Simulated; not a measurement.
**Cohesive energy of chalcopyrite AgAlS2 at several levels of theory**

No measured value is used here.

| level (code) | value (eV/atom) | cell (Å³/atom) |
|---|---|---|
| LDA | (withheld) | 20.06 |
| PBE-D3(BJ) | 4.11 | 20.82 |
| r²SCAN+rVV10 | 4.16 | 20.96 |

Task: Fill in the missing entries.

Result: 
- LDA, value (eV/atom): 4.63

Each level is taken at its own relaxed cell. Cutoffs differ between the levels. The program's density-functional and Hartree–Fock values are scalar-relativistic unless marked +SOC, with PAW data made under PBE.
